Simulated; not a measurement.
Compare A (`CC(=O)CC=O`) with its isomer B (`CC1(C=O)CO1`).

Isolated molecules relaxed with PBE0-D4/def2-TZVP; ΔE leaves out vibrations. CCSD(T)/CBS adds triple-zeta CCSD(T) − MP2 to the extrapolated MP2 energy (def2 sets, frozen cores). Functionals use def2-TZVPP. B3LYP here is the variant with VWN-RPA as its local correlation; programs differ in this. Each species was taken in one conformer, which may not be the lowest.

A:

Z-matrix (Å, degrees):
```
C
C 1 1.499
H 1 1.094 2 109.7
H 1 1.088 2 110.4 3 -121.7
H 1 1.094 2 109.8 3 116.9
O 2 1.205 1 123.2 3 122.4
C 2 1.521 1 116.6 3 -55.8
C 7 1.510 2 109.4 1 114.8
H 7 1.089 2 113.6 1 -7.9
H 7 1.096 2 106.8 1 -129.5
O 8 1.198 7 123.8 2 -127.5
H 8 1.108 7 114.4 2 51.8
```

B:

Z-matrix (Å, degrees):
```
C
C 1 1.494
H 1 1.090 2 110.4
H 1 1.092 2 110.3 3 -120.5
H 1 1.091 2 110.1 3 120.8
C 2 1.491 1 117.8 3 -178.7
O 2 1.429 1 117.7 3 42.7
C 2 1.471 1 122.1 3 -25.1
O 6 1.199 2 124.2 1 12.3
H 6 1.111 2 113.6 1 -167.4
H 8 1.088 2 120.4 1 -151.7
H 8 1.087 2 117.4 1 -0.7
```

**Question.** Which is lower in electronic energy at CCSD(T)/CBS, and by how much? (Estimate.)

**Answer.** The calculation gave: A, by 23.0 kcal/mol.

**Question.** Give E(B) − E(A) in kcal/mol with PBE-D4, PBE0-D4, B3LYP-D4, MP2/def2-TZVPP, CCSD/def2-TZVPP, B2PLYP, HF/def2-TZVPP. (Best estimate.)

**Answer.** The program gave: PBE-D4 22.2, PBE0-D4 21.5, B3LYP-D4 25.3, MP2/def2-TZVPP 21.6, CCSD/def2-TZVPP 23.4, B2PLYP 24.7, HF/def2-TZVPP 28.6. None reverses the order clearly.

Largest T1 diagnostic: 0.015.

From PBE to PBE0 (25 % exact exchange), in def2-TZVPP and without D4, E(B) − E(A) moves by −0.7 kcal/mol. In def2-TZVPP, CCSD(T) changes the Hartree–Fock value by −5.5 kcal/mol (the triples alone add −0.4 kcal/mol) and MP2 changes it by −6.9 kcal/mol.

Wall-clock times of runs on species here (12 atoms): PBE-D4/def2-TZVPP single point (2 runs), 1.7 to 3.1 s each; PBE0-D4/def2-TZVPP single point (2 runs), 1.9 to 3.8 s each; B3LYP-D4/def2-TZVPP single point (2 runs), 2.6 to 7 s each; PBE0-D4/def2-TZVP relaxation (2 runs), 36 to 37 s each; PBE0-D4/def2-TZVP vibrational analysis, 1.9 min; CCSD(T)/def2-TZVPP single point (2 runs), 67 s to 5.7 min each. They ran on 4 threads of Arm Neoverse V1 or Intel Xeon 6975P-C. The hosts were shared, and the program was a development build.
